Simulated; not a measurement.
in.yaml

```yaml
crystal:
  periodic: [false, false, false]
  atoms:
    - {symbol: N, position_ang: [0.017180, 0.029869, -0.080334]}
    - {symbol: H, position_ang: [0.955366, 0.042894, 0.300078]}
    - {symbol: H, position_ang: [-0.465767, 0.838151, 0.291850]}
    - {symbol: H, position_ang: [-0.728336, -1.296119, 0.524422]}
basis:
  gaussian: {orbitals: "6-31G*", fitting: {mean_field: def2-universal-jkfit}}
magnetization: {spin_polarized: true, initial_magnetization: 0}
correlation: {method: bccd, electrons: outside_noble_gas}
scf: {lower_state_search: full}
output: {forces: true}
```

```sh
$ dft run in.yaml --threads 1 --pin off --events-out ev --progress --plain --max-ram 2393MiB
```

Output:

```
131 factors; integrals over basis functions are off by at most 1.5e-1 eV
mean field evaluation 1: about -1523.4435 eV, gradient 1.9e1 eV
mean field evaluation 2: about -1524.7218 eV, gradient 1.4e1 eV
mean field evaluation 4: about -1525.4846 eV, gradient 4.1e-1 eV
mean field evaluation 8: about -1525.6606 eV, gradient 1.2e0 eV
mean field evaluation 16: about -1525.3299 eV, gradient 4.7e0 eV
mean field evaluation 32: about -1525.4867 eV, gradient 6.1e-4 eV
mean field evaluation 64: about -1525.0532 eV, gradient 4.9e0 eV
mean field evaluation 96: about -1523.9101 eV, gradient 9.3e0 eV
mean field -1525.84246862 eV, -56.0736764687 hartree, gradient 1.2e-6 eV, S^2 0.511067; 8 other end points of the search recorded, 0 dependent functions left out
1 core orbitals not correlated: weight in the atoms' cores, before any rotation towards them, 1.000 or more for the frozen orbitals, at most 0.000 for the correlated occupied ones
reference -1525.84246862 eV, -56.0736764687 hartree; 4, 4 occupied and 16, 16 virtual orbitals, 131 factors
second order -4.16961819 eV of doubles, -0.00000000 eV of singles
cycle   1  -4.56815558 eV  change   -4.0e-1 eV  update   7.2e-2
cycle   2  -4.86952474 eV  change   -3.0e-1 eV  update   5.3e-2
cycle   3  -5.11657002 eV  change   -2.5e-1 eV  update   4.7e-2
cycle   4  -5.28734750 eV  change   -1.7e-1 eV  update   4.0e-2
cycle   5  -5.28137936 eV  change    6.0e-3 eV  update   3.1e-2
cycle   6  -5.58040157 eV  change   -3.0e-1 eV  update   1.8e-2
cycle   7  -5.29441451 eV  change    2.9e-1 eV  update   1.9e-2
cycle   8  -5.37206865 eV  change   -7.8e-2 eV  update   6.8e-3
cycle   9  -5.33008811 eV  change    4.2e-2 eV  update   3.4e-3
cycle  10  -5.32214915 eV  change    7.9e-3 eV  update   7.8e-4
cycle  11  -5.32538823 eV  change   -3.2e-3 eV  update   8.3e-4
cycle  12  -5.32943199 eV  change   -4.0e-3 eV  update   5.4e-4
cycle  13  -5.33013922 eV  change   -7.1e-4 eV  update   1.6e-4
cycle  14  -5.33072851 eV  change   -5.9e-4 eV  update   6.1e-5
cycle  15  -5.33073662 eV  change   -8.1e-6 eV  update   1.4e-5
cycle  16  -5.33074797 eV  change   -1.1e-5 eV  update   5.4e-6
cycle  17  -5.33074798 eV  change   -9.8e-9 eV  update   2.0e-6
cycle  18  -5.33074705 eV  change    9.3e-7 eV  update   1.1e-6
the calculation of the forces begins
Total energy: -1531.17321567 eV, -56.2695778094 hartree
Atom 0 at     0.017180     0.029869    -0.080334 Å, force    -1.860341    -3.327778    -0.321448 eV/Å
Atom 1 at     0.955366     0.042894     0.300078 Å, force     0.259920    -0.446970     0.734375 eV/Å
Atom 2 at    -0.465767     0.838151     0.291850 Å, force    -0.523360    -0.008652     0.729840 eV/Å
Atom 3 at    -0.728336    -1.296119     0.524422 Å, force     2.123782     3.783400    -1.142768 eV/Å
Dipole moment:     0.053575     0.099474     0.360897 e Å
```

Forces (eV/Å):
```
N   -1.860 -3.328 -0.321
H    0.260 -0.447  0.734
H   -0.523 -0.009  0.730
H    2.124  3.783 -1.143
```

Ran on 1 thread of Arm Neoverse V2, shared host: 0.48 s wall, 0.16 GiB peak host memory.
